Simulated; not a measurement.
Input file:

```yaml
crystal:
  periodic: [false, false, false]
  atoms:
    - {symbol: B, position_ang: [0.000000, 0.000000, 1.368886]}
    - {symbol: Al, position_ang: [0.000000, 0.000000, -0.689391]}
    - {symbol: H, position_ang: [0.000000, 1.077612, 1.885924]}
    - {symbol: H, position_ang: [0.000000, -1.077612, 1.885924]}
basis:
  gaussian: {orbitals: 6-31G}
magnetization: {spin_polarized: false, initial_magnetization: 2}
correlation: {active_space: {window: {electrons: 4, orbitals: 4}, states: [{multiplicity: 3, weights: [-1, 1]}]}}
```

```sh
$ dft run in.yaml --threads 1 --pin off --events-out ev --progress --plain --max-ram 2393MiB
```

**Question.** One thing in this input was set wrong on purpose, beside settings that are merely unusual. What is the gravest fault, and what does the program do?

**Answer.** Impossible set of states or weights. How the run ends: refused.
```
Error: set 0 asks for 2 states and needs as many positive weights; it has [-1.0, 1.0]
```

Cost: the calculation behind this (4 atoms in its input) lasted 0.03 s of wall time on one thread of Arm Neoverse V1. The host was shared, and the program was a development build.
